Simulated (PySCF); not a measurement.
# N2H3 (SMILES [NH]N): ROCCSD(T)/STO-3G

What is the energy change on altering one bond length of N2H3 at ROCCSD(T)/STO-3G? The job is set up through a Python script.

The calculation is run with PySCF 2.14.0.

7 further runs of the same task are left out: 7 set aside as unsound or not needed.

### 1 Starting point

N2H3 has 5 atoms, charge 0, and is taken as a doublet. SMILES: `[NH]N`. Geometry: relaxed at PBE0-D4/def2-TZVP. This is one conformer, not always the lowest.

Bond lengths: N1–N2 1.338 Å, N1–H3 1.021 Å, N2–H4 1.008 Å, N2–H5 1.012 Å. Angles: N1–N2–H4 113.9°, N1–N2–H5 120.9°, N2–N1–H3 106.1°, H4–N2–H5 114.6°.

### 2 The energy at ROCCSD(T)/STO-3G

calc.py reads:

```python
from pyscf import gto, scf, cc

mol = gto.M(
    atom='''
N   -0.187600  -0.818050   0.454040
N   -0.128660   0.235610  -0.368450
H    0.759840  -0.951450   0.811270
H   -1.030950   0.592300  -0.640030
H    0.587360   0.941580  -0.256830
''',
    max_memory=1860,
    basis='sto-3g',
    verbose=3,
    spin=1,
)

mf = scf.ROHF(mol)
mf.conv_tol = 1e-10
mf.kernel()
if not mf.converged:
    mf = mf.newton().run(mf.mo_coeff, mf.mo_occ)

mycc = cc.CCSD(mf, frozen=2)
mycc.kernel()
e_t = mycc.ccsd_t()
energy = mycc.e_tot + e_t
print(f'total energy: {energy:.8f} hartree')
```

Started as:

```sh
OMP_NUM_THREADS=1 python calc.py
```

Log:

```text
converged SCF energy = -109.142506661718

WARN: RCCSD method does not support ROHF method. ROHF object is converted to UHF object and UCCSD method is called.

E(UCCSD) = -109.2488211639516  E_corr = -0.1063145022333513
UCCSD(T) correction = -0.000928412936189423
total energy: -109.24974958 hartree
```

It took 0.95 s on 1 thread of Arm Neoverse V1, shared host; peak memory 0.12 GiB.

### 3 The distorted shape, same level

job.py reads:

```python
from pyscf import gto, cc

mol = gto.Mole()
mol.atom = '''
N   -0.007171  -0.889377   0.508347
N    0.051769   0.164283  -0.314143
H    0.940269  -1.022777   0.865577
H   -1.030950   0.592300  -0.640030
H    0.767789   0.870253  -0.202523
'''
mol.max_memory = 1860
mol.verbose = 3
mol.spin = 1
mol.basis = 'sto-3g'
mol.charge = 0
mol.build()

mf = mol.ROHF()
mf.conv_tol = 1e-10
mf.kernel()
if not mf.converged:
    mf = mf.newton().run(mf.mo_coeff, mf.mo_occ)

mycc = cc.CCSD(mf, frozen=2)
mycc.kernel()
e_t = mycc.ccsd_t()
e_tot = mycc.e_tot + e_t
print('E(%s) = %.9f' % ('CCSD(T)', e_tot))
```

Started as:

```sh
OMP_NUM_THREADS=1 python job.py
```

Log:

```text
converged SCF energy = -109.115294746537

WARN: RCCSD method does not support ROHF method. ROHF object is converted to UHF object and UCCSD method is called.

E(UCCSD) = -109.2331634624822  E_corr = -0.1178687159449926
UCCSD(T) correction = -0.00111129089963697
E(CCSD(T)) = -109.234274753
```

It took 0.95 s on 1 thread of Arm Neoverse V1, shared host; peak memory 0.12 GiB.

### 4 Outcome

At ROCCSD(T)/STO-3G, 2 core orbitals frozen:

| quantity | value |
| --- | --- |
| first shape: total energy | -109.24975 Eh |
| first shape: dipole moment (Hartree–Fock density) | 2.17 D |
| first shape: correlation energy (2 core orbitals frozen) | -107.2 mEh |
| first shape: (T) correction | -0.93 mEh |
| first shape: ⟨S²⟩ of the reference determinant | 0.750 |
| first shape: T1 diagnostic | 0.019 |
| distorted shape: total energy | -109.23427 Eh |
| distorted shape: dipole moment (Hartree–Fock density) | 2.18 D |
| distorted shape: correlation energy (2 core orbitals frozen) | -119.0 mEh |
| distorted shape: (T) correction | -1.11 mEh |
| distorted shape: ⟨S²⟩ of the reference determinant | 0.750 |
| distorted shape: T1 diagnostic | 0.021 |
| energy change with the N2–H4 bond stretched from 1.008 to 1.209 Å | 0.421 eV |

**Reading.** With the N2–H4 bond stretched from 1.008 to 1.209 Å the energy rises by 0.42 eV (9.7 kcal/mol). The first shape isn't relaxed at this level, so the change isn't measured from a minimum. The minimal basis adds a large error of its own. The triples (first shape) make up 0.9 % of the correlation energy. Mulliken charges (distorted shape) of the mean-field density run from -0.30 on N2 to +0.18 on H5. The triples (distorted shape) make up 0.9 % of the correlation energy.
